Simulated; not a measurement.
Job for the program: R-PBE0/def2-TZVPPD on CH4 (SMILES C). Files ending in .json are basis or fitting sets from the Basis Set Exchange.

Input:
```yaml
crystal:
  periodic: [false, false, false]
  atoms:
    - {symbol: C, position_ang: [0.10154463, -0.06870056, -0.20314418]}
    - {symbol: H, position_ang: [-0.57459387, -0.84581333, 0.15010535]}
    - {symbol: H, position_ang: [0.16497005, -0.10926554, -1.28954688]}
    - {symbol: H, position_ang: [-0.27483586, 0.90662026, 0.10205640]}
    - {symbol: H, position_ang: [1.09077818, -0.22655384, 0.22404995]}
basis:
  gaussian:
    orbitals: def2-TZVPPD.json
hamiltonian:
  xc: {name: PBE0}
scf: {lower_state_search: off}
```

Program output:

```
WARN dft: RAYON_NUM_THREADS=1 ignored (pool sized by the plan → 1); use --threads N
Functional definition: PBE0
these checks for a lower state are left out or cut short: stability, starts, cluster_reference, orbital_swaps, neighbouring_geometries, increment
integrals: 0.01 GiB planned
410 factors; their error is unknown
mean field: 0.21 GiB planned
mean field evaluation 1: about -1096.8688 eV, gradient 4.5e1 eV
mean field evaluation 2: about -1096.1841 eV, gradient 4.5e1 eV
mean field evaluation 4: about -1101.4043 eV, gradient 4.6e-2 eV
mean field evaluation 8: about -1101.3928 eV, gradient 1.1e-3 eV
mean field -1101.39277356 eV, -40.4754378774 hartree, gradient 2.8e-6 eV, S^2 0.000000; 0 other end points of the search recorded, 0 dependent functions left out
reference -1101.39279470 eV, -40.4754386544 hartree; 5, 5 occupied and 100, 100 virtual orbitals, 410 factors
Total energy: -1101.39279470 eV, -40.4754386544 hartree
Checks for a lower state left out: stability, starts, cluster_reference, orbital_swaps, neighbouring_geometries, increment
```

Self-consistency was reached.

Cost: around 0.7 core-seconds (rough).
